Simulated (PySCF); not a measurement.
## Level sweep

Species: C4H9FS.
Numbering: `[CH3:1][CH2:2][CH2:3][S:4][CH2:5][F:6]` (hydrogens: H7, H8, H9 on C1; H10, H11 on C2; H12, H13 on C3; H14, H15 on C5)

PySCF, dipoles from the SCF density, polarisabilities from static response with core orbitals frozen. The structure is a single PBE0-D3(BJ)/def2-SVP conformer in the gas phase; no vibrational or solvent corrections.

The anisotropy is √(½[(α1 − α2)² + (α2 − α3)² + (α3 − α1)²]).

| level | μ (D) | α (Å³) | anisotropy (Å³) |
| --- | --- | --- | --- |
| CAM-B3LYP/def2-SVPD | 1.999 | 10.82 | 3.05 |
| wB97X-D/def2-SVPD | 2.006 | 10.78 | 3.04 |
| LC-wPBE/def2-SVPD | 2.015 | 10.52 | 2.93 |
| PBE0/6-31G* | 1.886 | 8.95 | 3.15 |
| PBE0/6-31+G* | 2.030 | 10.09 | 2.92 |
| PBE0/def2-SVP | 1.833 | 9.02 | 3.36 |
| PBE0/aug-cc-pVDZ | 1.946 | 11.08 | 3.28 |
| PBE0/def2-TZVP | 1.874 | 10.35 | 3.47 |

The dipole runs from 1.83 D (PBE0/def2-SVP) to 2.03 D (PBE0/6-31+G*). No reference polarisability is at hand; against PBE0 in the largest diffuse basis at hand (aug-cc-pVDZ) the other PBE0 rows deviate by 6-31G* -19%, 6-31+G* -9%, def2-SVP -19%, def2-TZVP -7%. With PBE0 the polarisability is 9.44 Å³ without diffuse functions (mean of 6-31G*, def2-SVP and def2-TZVP) and 10.58 Å³ with them (mean of 6-31+G* and aug-cc-pVDZ).

Time and hardware: 8 timed runs behind this (inputs of 15 atoms) took 13 to 81 s of wall time each (median 36 s), on one thread of Arm Neoverse V1 or Arm Neoverse V2. Among them: TDDFT PBE0/6-31G*, 13 s; TDDFT PBE0/def2-SVP, 16 s; TDDFT wB97X-D/def2-SVPD, 58 s; TDDFT LC-wPBE/def2-SVPD, 81 s. This isn't a like-for-like benchmark. The hosts were shared with other jobs, which can slow a run.
